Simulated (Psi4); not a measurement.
# H2S2 (disulfides): a chain of runs

Wanted: a structure relaxation (r2SCAN-3c/def2-mTZVPP), then the harmonic vibrations of H2S2 (disulfides). 

Program for the calculation: Psi4 1.11.

## 1. The structure to begin with

The species is H2S2 (4 atoms), typed as a singlet with charge 0. As SMILES, `SS`. The shape comes from a force field and isn't a relaxed structure. The run starts from this shape.

Bond lengths: S1–S2 2.110 Å, S1–H3 1.373 Å, S2–H4 1.300 Å. Angles: S1–S2–H4 100.0°, S2–S1–H3 95.6°.

## 2. A geometry optimisation at r2SCAN-3c/def2-mTZVPP (density fitting) (run 1)

Input file input.dat:

```
memory 1.6 GB

molecule {
  0 1
  S      0.848600    -0.831300     0.184900
  S      0.072600     1.124200     0.027500
  H     -0.243200    -1.357100     0.831200
  H     -0.622500     1.003900    -1.063900
  units angstrom
  symmetry c1
}

set {
  geom_maxiter 60
}

optimize('r2scan-3c')
```

The run is started by

```sh
$ psi4 input.dat output.dat -n 1
```

output.dat:

```text
Psi4 1.11 release

gradient() will perform analytic gradient computation.

   => Loading Basis Set <=

    Name: DEF2-MTZVPP
    Role: ORBITAL
    Keyword: BASIS

   => R2SCAN3C: Empirical Dispersion <=

        a1 =       0.420000
        a2 =       5.650000
       alp =      16.000000
        s6 =       1.000000
        s8 =       0.000000
        s9 =       2.000000
        ga =       2.000000
        gc =       1.000000
        wf =       6.000000

         ---------------------------------------------------------
                                   SCF
                              RKS Reference
                        1 Threads,   1525 MiB Core
         ---------------------------------------------------------

  ==> Geometry <==

    Molecular point group: c1
    Full point group: C1

    Geometry (in Angstrom), charge = 0, multiplicity = 1:

       Center              X                  Y                   Z               Mass
    ------------   -----------------  -----------------  -----------------  -----------------
         S            0.415302732228    -0.967877989651     0.085500854057    31.972071174400
         S           -0.360697267772     0.987622010349    -0.071899145943    31.972071174400
         H           -0.676497267772    -1.493677989651     0.731800854057     1.007825032230
         H           -1.055797267772     0.867322010349    -1.163299145943     1.007825032230

  Running in c1 symmetry.

  Rotational constants: A =      4.94812  B =      0.22237  C =      0.22125 [cm^-1]
  Rotational constants: A = 148340.85220  B =   6666.39696  C =   6632.94887 [MHz]
  Nuclear repulsion =   83.467673288294790

  Charge       = 0
  Multiplicity = 1
  Electrons    = 34
  Nalpha       = 17
  Nbeta        = 17

  ==> Algorithm <==

  SCF Algorithm Type is DF.
  DIIS enabled.
  MOM disabled.
  Fractional occupation disabled.
  Guess Type is SAD.
  Energy threshold   = 1.00e-08
  Density threshold  = 1.00e-08
  Integral threshold = 1.00e-12

  ==> Primary Basis <==

  Basis Set: DEF2-MTZVPP
    Blend: DEF2-MTZVPP
    Number of shells: 28
    Number of basis functions: 64
    Number of Cartesian functions: 68
    Spherical Harmonics?: true
    Max angular momentum: 2

  ==> DFT Potential <==

   => LibXC <=

    Version 7.1.2

   => Composite Functional: R2SCAN3C <=

    Deriv               =              1
    GGA                 =           TRUE
    Meta                =           TRUE

    Exchange Hybrid     =          FALSE
    MP2 Hybrid          =          FALSE

   => Exchange Functionals <=

    1.0000   XC_MGGA_X_R2SCAN

   => Correlation Functionals <=

    1.0000   XC_MGGA_C_R2SCAN

   => LibXC Density Thresholds  <==

    XC_MGGA_C_R2SCAN:  1.00E-15
    XC_MGGA_X_R2SCAN:  1.00E-11

   => Molecular Quadrature <=

    Radial Scheme          =       TREUTLER
    Pruning Scheme         =           NONE
    Nuclear Scheme         =       TREUTLER

    Blocking Scheme        =         OCTREE
    BS radius alpha        =              1
    Pruning alpha          =              1
    Radial Points          =             75
    Spherical Points       =            302
    Total Points           =          85756
    Total Blocks           =            686
    Max Points             =            256
    Max Functions          =             63
    Weights Tolerance      =       1.00E-15

   => Loading Basis Set <=

    Name: (DEF2-MTZVPP AUX)
    Role: JKFIT
    Keyword: DF_BASIS_SCF

  ==> Integral Setup <==

  DFHelper Memory: AOs need 0.010 GiB; user supplied 0.778 GiB.
  SCF_SUBTYPE=INCORE selected. In-core MEM_DF algorithm will be used.
  Using in-core AOs.

  ==> MemDFJK: Density-Fitted J/K Matrices <==

    J tasked:                   Yes
    K tasked:                    No
    wK tasked:                   No
    Memory [MiB]:               796
    Algorithm:                 Core
    Schwarz Cutoff:           1E-12
    Mask sparsity (%):       0.5859
    Fitting Condition:        1E-10

   => Auxiliary Basis Set <=

  Basis Set: (DEF2-MTZVPP AUX)
    Blend: DEF2-UNIVERSAL-JKFIT
    Number of shells: 88
    Number of basis functions: 292
    Number of Cartesian functions: 350
    Spherical Harmonics?: true
    Max angular momentum: 4

  Cached 100.0% of DFT collocation blocks in 0.340 [GiB].

  Minimum eigenvalue in the overlap matrix is 7.5326711856E-03.
  Reciprocal condition number of the overlap matrix is 1.8822972422E-03.
    Using symmetric orthogonalization.

  ==> Pre-Iterations <==

  SCF Guess: Superposition of Atomic Densities via on-the-fly atomic UHF (no occupation information).

   -------------------------
    Irrep   Nso     Nmo
   -------------------------
     A         64      64
   -------------------------
    Total      64      64
   -------------------------

  ==> Iterations <==

                           Total Energy        Delta E     RMS |[F,P]|

[... 2 lines left out ...]
   @DF-RKS iter   2:  -797.48174344980998   -3.42061e-03   4.92399e-03 DIIS/ADIIS
[... 4 lines left out ...]
   @DF-RKS iter   7:  -797.53215995803737   -7.82169e-07   3.75685e-06 DIIS
[... 4 lines left out ...]
   @DF-RKS iter  12:  -797.53215999853910    0.00000e+00   8.60146e-10 DIIS
[... 38 lines left out ...]
    One-Electron Energy =               -1267.0545850197136133
[... 4 lines left out ...]
    Total Energy =                       -797.5321599985391003
[... 137 lines left out ...]
	                                 ==> Convergence Check <==
[... 143 lines left out ...]
                           Total Energy        Delta E     RMS |[F,P]|
[... 5 lines left out ...]
   @DF-RKS iter   4:  -797.53316831130837   -1.11426e-05   3.15678e-05 DIIS
[... 4 lines left out ...]
   @DF-RKS iter   9:  -797.53317099414744   -1.76215e-11   1.62095e-08 DIIS
[... 18 lines left out ...]
    Nuclear Repulsion Energy =             83.7126315125338891
[... 4 lines left out ...]
    VV10 Nonlocal Energy =                  0.0000000000000000
[... 59 lines left out ...]
    Weights Tolerance      =       1.00E-15
[... 123 lines left out ...]
    Weights Tolerance      =       1.00E-15
[... 41 lines left out ...]
   @DF-RKS iter   3:  -797.53252571176597   -6.01056e-04   1.04181e-04 DIIS/ADIIS
[... 4 lines left out ...]
   @DF-RKS iter   8:  -797.53255923550523   -8.10019e-10   6.35346e-08 DIIS
[... 15 lines left out ...]
  @DF-RKS Final Energy:  -797.53255923551649
[... 7 lines left out ...]
    Empirical Dispersion Energy =           0.0060593292739320
[... 18 lines left out ...]
 Dipole Z            :          0.3764247           -0.5089926           -0.1325679
[... 98 lines left out ...]
	  Convergence Criteria     1.00e-06 *    3.00e-04 *             o    1.20e-03 *             o
[... 101 lines left out ...]
   @DF-RKS iter   2:  -797.53384801458094    6.26205e-05   2.78774e-04 DIIS/ADIIS
[... 4 lines left out ...]
   @DF-RKS iter   7:  -797.53409450823631   -3.11616e-10   1.83084e-07 DIIS
[... 15 lines left out ...]
  @DF-RKS Final Energy:  -797.53409450833635
[... 7 lines left out ...]
    Empirical Dispersion Energy =           0.0059936335001387
[... 18 lines left out ...]
 Dipole Z            :          0.3375201           -0.4678126           -0.1302925
[... 98 lines left out ...]
	  Convergence Criteria     1.00e-06 *    3.00e-04 *             o    1.20e-03 *             o
[... 90 lines left out ...]
   @DF-RKS iter   2:  -797.53421869822807   -1.17429e-05   6.91110e-05 DIIS
[... 4 lines left out ...]
   @DF-RKS iter   7:  -797.53423339243329   -1.24601e-10   1.15252e-07 DIIS
[... 15 lines left out ...]
  @DF-RKS Final Energy:  -797.53423339246831
[... 7 lines left out ...]
    Empirical Dispersion Energy =           0.0059943245552235
[... 18 lines left out ...]
 Dipole Z            :          0.3151286           -0.4398507           -0.1247221
[... 98 lines left out ...]
	  Convergence Criteria     1.00e-06 *    3.00e-04 *             o    1.20e-03 *             o
[... 90 lines left out ...]
   @DF-RKS iter   2:  -797.53422970253200    1.96060e-07   2.19723e-05 DIIS
[... 4 lines left out ...]
   @DF-RKS iter   7:  -797.53423106007904   -4.88853e-12   1.40271e-08 DIIS
[... 18 lines left out ...]
    Nuclear Repulsion Energy =             84.0190876605624481
[... 4 lines left out ...]
    VV10 Nonlocal Energy =                  0.0000000000000000
[... 59 lines left out ...]
    Weights Tolerance      =       1.00E-15
[... 123 lines left out ...]
    Weights Tolerance      =       1.00E-15
[... 24 lines left out ...]
   @DF-RKS iter   3:  -797.53422744391571   -4.27479e-07   1.07699e-06 DIIS
[... 4 lines left out ...]
  Energy and wave function converged.
[... 18 lines left out ...]
    Virtual:

      18A     -0.071494    19A      0.020689    20A      0.021012
      21A      0.181853    22A      0.197562    23A      0.204159
      24A      0.210149    25A      0.231262    26A      0.270709
[... 12 lines of this table left out ...]
      63A     18.025193    64A     18.651806

    Final Occupation by Irrep:
              A
    DOCC [    17 ]
    NA   [    17 ]
    NB   [    17 ]

  @DF-RKS Final Energy:  -797.53422744698412

   => Energetics <=

    Nuclear Repulsion Energy =             84.0677689089702227
    One-Electron Energy =               -1268.2604667507387148
    Two-Electron Energy =                 438.6758498113421183
    DFT Exchange-Correlation Energy =     -52.0233731978321714
    Empirical Dispersion Energy =           0.0059937812744123
    VV10 Nonlocal Energy =                  0.0000000000000000
    Total Energy =                       -797.5342274469841186

Computation Completed

Properties will be evaluated at   0.000000,   0.000000,   0.000000 [a0]

Properties computed using the SCF density matrix

 Multipole Moments:

 ------------------------------------------------------------------------------------
     Multipole            Electronic (a.u.)      Nuclear  (a.u.)        Total (a.u.)
 ------------------------------------------------------------------------------------

 L = 1.  Multiply by 2.5417464519 to convert [e a0] to [Debye]
 Dipole X            :          1.0889021           -1.5224814           -0.4335792
 Dipole Y            :          0.4346934           -0.6078719           -0.1731785
 Dipole Z            :          0.3141887           -0.4393408           -0.1251521
 Magnitude           :                                                    0.4833682

 ------------------------------------------------------------------------------------

	total time  =          3 seconds =       0.05 minutes

         ------------------------------------------------------------
                                   SCF GRAD
         ------------------------------------------------------------

  ==> Geometry <==

    Molecular point group: c1
    Full point group: C1

    Geometry (in Angstrom), charge = 0, multiplicity = 1:

       Center              X                  Y                   Z               Mass
    ------------   -----------------  -----------------  -----------------  -----------------
         S            0.398232305347    -0.962327505402     0.062184427414    31.972071174400
         S           -0.346994001455     0.982785111503    -0.047398645129    31.972071174400
         H           -0.617108211036    -1.525525180414     0.749318606316     1.007825032230
         H           -1.008367091243     0.876531538260    -1.218380267290     1.007825032230

  Nuclear repulsion =   84.067768908970223

   => Molecular Quadrature <=

    Radial Scheme          =       TREUTLER
    Pruning Scheme         =           NONE
    Nuclear Scheme         =       TREUTLER

    Blocking Scheme        =         OCTREE
    BS radius alpha        =              1
    Pruning alpha          =              1
    Radial Points          =             75
    Spherical Points       =            302
    Total Points           =          85747
    Total Blocks           =            692
    Max Points             =            256
    Max Functions          =             63
    Weights Tolerance      =       1.00E-15

  -Total Gradient:
     Atom            X                  Y                   Z
    ------   -----------------  -----------------  -----------------
       1        0.000407629432     0.000151270076    -0.000138639592
       2        0.000238498607     0.000101213710     0.000275157595
       3        0.000458158290    -0.000035759478    -0.000152499200
       4        0.000214999492     0.000310444226     0.000397603407

	total time  =          0 seconds =       0.00 minutes

    			-----------------------------------------

    			 OPTKING 3.0: for geometry optimizations

    			        with contributions from

    			-----------------------------------------

	                            ===> Fragment 1 <==

	 Z (Atomic Numbers)          Masses                          Geom
	      16.000000            31.972071          0.75254999 -1.81853543  0.11751154
	      16.000000            31.972071         -0.65572363  1.85719470 -0.08957046
	       1.000000             1.007825         -1.16616551 -2.88282479  1.41600695
	       1.000000             1.007825         -1.90553764  1.65640455 -2.30240502

	 - Coordinate -           - BOHR/RAD -       - ANG/DEG -
	 R(1,2)           =         3.941714           2.085865
	 R(1,3)           =         2.549563           1.349171
	 R(2,4)           =         2.549311           1.349037
	 B(1,2,4)         =         1.718644          98.471071
	 B(2,1,3)         =         1.718488          98.462108
	 D(3,1,2,4)       =        -1.589783         -91.087855

	        --- Internal Coordinate Step in ANG or DEG, aJ/ANG or AJ/DEG ---
	-------------------------------------------------------------------------------
	           Coordinate      Previous         Force          Change          New
	           ----------      --------        ------          ------        ------
	               R(1,2)       2.08587        0.00018        0.00003       2.08590
	               R(1,3)       1.34917       -0.00007       -0.00001       1.34916
	               R(2,4)       1.34904        0.00049        0.00012       1.34916
	             B(1,2,4)      98.47107        0.00000        0.00430      98.47538
	             B(2,1,3)      98.46211        0.00000        0.01451      98.47662
	           D(3,1,2,4)     -91.08785       -0.00000       -0.00407     -91.09192
	-------------------------------------------------------------------------------

	                                 ==> Convergence Check <==

	Measures of convergence in internal coordinates in au.

	Criteria marked as inactive (o), active & met (*), and active & unmet ( ).

	----------------------------------------------------------------------------------------------
	   Step    Total Energy     Delta E     Max Force     RMS Force      Max Disp      RMS Disp
	----------------------------------------------------------------------------------------------
	  Convergence Criteria     1.00e-06 *    3.00e-04 *             o    1.20e-03 *             o
	----------------------------------------------------------------------------------------------
	     7    -797.53422745    3.61e-06      5.96e-05 *    3.48e-05 o    2.53e-04 *    1.48e-04 o  ~
	----------------------------------------------------------------------------------------------

Next Geometry in Ang
	Fragment 1 (Ang)

	    S   0.3981535460  -0.9623387909   0.0622361172
	    S  -0.3469660227   0.9828461166  -0.0474207620
	    H  -0.6170232653  -1.5257314820   0.7494233312
	    H  -1.0084012564   0.8766881202  -1.2185145651

    Final optimized geometry and variables:
    Molecular point group: c1
    Full point group: C1

    Geometry (in Angstrom), charge = 0, multiplicity = 1:

    S            0.398232305347    -0.962327505402     0.062184427414
    S           -0.346994001455     0.982785111503    -0.047398645129
    H           -0.617108211036    -1.525525180414     0.749318606316
    H           -1.008367091243     0.876531538260    -1.218380267290

    Psi4 run time: 0:00:33.11

[set-up sections that repeat, and orbital energies of the middle runs, are left out above]
```

On the terminal:

```text
Optimizer: Optimization complete!
```

Run time: 35 s. Hardware: 1 thread of Intel Xeon Platinum 8488C (Sapphire Rapids), shared host; peak memory 0.6 GiB.

The path in brief:

| step | energy from the first frame kept (eV) | largest force (eV/Å) |
| --- | --- | --- |
| 0 | 0.0000 | 1.5797 |
| 1 | -0.0275 | 0.1673 |
| 2 | -0.0109 | 1.1157 |
| 3 | -0.0526 | 0.2534 |
| 4 | -0.0564 | 0.0888 |
| 5 | -0.0564 | 0.0392 |
| 6 | -0.0563 | 0.0282 |

After the run. Bond lengths: S1–S2 2.086 Å, S1–H3 1.349 Å, S2–H4 1.349 Å. Angles: S1–S2–H4 98.5°, S2–S1–H3 98.5°.

## 3. Vibrational wavenumbers at r2SCAN-3c/def2-mTZVPP (density fitting) (run 2)

Input file h2s2.in:

```
memory 1600 MB

molecule {
  0 1
  S
  S 1 2.085866
  H 1 1.349171 2 98.46206
  H 2 1.349038 1 98.4711 3 -91.08786
}

set {
  reference                  rks
  t                          298.15
  rotational_symmetry_number 2
}

freq('r2scan-3c')
```

The run is started by

```sh
$ psi4 -i h2s2.in -o h2s2.out -n 1
```

h2s2.out (excerpt; [...] marks lines left out):

```text
[...]
  Running in c1 symmetry.
[...]
  Nuclear repulsion =   84.067739150955134
[...]
  Multiplicity = 1
[...]
  Nalpha       = 17
  Nbeta        = 17
[...]
    Number of basis functions: 64
[...]
   @DF-RKS iter   1:  -797.47974019235539   -1.18102e-01   5.71764e-03 DIIS/ADIIS
[...]
   @DF-RKS iter  11:  -797.53422829455019   -2.61480e-12   1.07478e-09 DIIS
[...]
    Orbital Energies [Eh]
    ---------------------
    Doubly Occupied:
       1A    -88.594470     2A    -88.594451     3A     -7.886621
       4A     -7.886598     5A     -5.835263     6A     -5.835058
       7A     -5.830332     8A     -5.830298     9A     -5.822497
      10A     -5.822487    11A     -0.769262    12A     -0.639911
      13A     -0.431958    14A     -0.382607    15A     -0.336791
      16A     -0.241064    17A     -0.240868
[...]
  @DF-RKS Final Energy:  -797.53422829455019
   => Energetics <=
    Nuclear Repulsion Energy =             84.0743357857657827
    One-Electron Energy =               -1268.2738807521468516
    Two-Electron Energy =                 438.6829217522345061
    DFT Exchange-Correlation Energy =     -52.0236006247534206
    Empirical Dispersion Energy =           0.0059955443498854
    VV10 Nonlocal Energy =                  0.0000000000000000
    Total Energy =                       -797.5342282945501893
[...]
  -Total Gradient:
     Atom            X                  Y                   Z
    ------   -----------------  -----------------  -----------------
       1       -0.000040087336    -0.000410594996    -0.000013736694
       2       -0.000332884162    -0.000022612472     0.000011030913
       3       -0.000064576972    -0.000540676901    -0.000069984707
       4       -0.000610599609    -0.000053368922     0.000072900090
[...]
  ==> Harmonic Vibrational Analysis <==
[...]
  Freq [cm^-1]                 445.2477            508.4500            904.0126
[...]
  IR activ [km/mol]            14.7796              0.0079              0.0022
[...]
  Freq [cm^-1]                 905.2096           2654.7957           2659.3440
[...]
  IR activ [km/mol]             5.5079              0.4827              2.1506
[...]
  Total E_0, Enthalpy at 0 [K]                                                         -797.51582655 [Eh]
[...]
  Total H, Enthalpy at  298.15 [K]                                                     -797.51145781 [Eh]
[...]
  Total G, Gibbs energy at  298.15 [K]                                                 -797.54006871 [Eh]
[...]
```

Standard output:

```text
Warning: used thermodynamics relations inappropriate for low-frequency modes: ['445.2477' '508.4500']
```

It took 96 s on 1 thread of Intel Xeon Platinum 8488C (Sapphire Rapids), shared host; peak memory 0.59 GiB.

## 4. Summary of results

| quantity | value |
| --- | --- |
| run 1, r2SCAN-3c/def2-mTZVPP: total energy at the end | -797.53423 Eh |
| run 1, r2SCAN-3c/def2-mTZVPP: dipole moment | 1.23 D |
| run 1, r2SCAN-3c/def2-mTZVPP: HOMO energy | -6.56 eV |
| run 1, r2SCAN-3c/def2-mTZVPP: LUMO energy | -1.95 eV |
| run 1, r2SCAN-3c/def2-mTZVPP: HOMO–LUMO gap | 4.61 eV |
| run 2, r2SCAN-3c/def2-mTZVPP: lowest harmonic wavenumber | 445 cm⁻¹ |
| run 2, r2SCAN-3c/def2-mTZVPP: highest harmonic wavenumber | 2659 cm⁻¹ |
| run 2, r2SCAN-3c/def2-mTZVPP: zero-point energy | 48.3 kJ/mol |
| run 2, r2SCAN-3c/def2-mTZVPP: ideal-gas entropy at 298.15 K (symmetry number 2 as used) | 60.2 cal/(mol K) |

What this shows: The optimisation (run 1, r2SCAN-3c/def2-mTZVPP) took 7 steps and changed the energy by -0.056 eV. All 6 modes are real, so the shape is a minimum at this level.
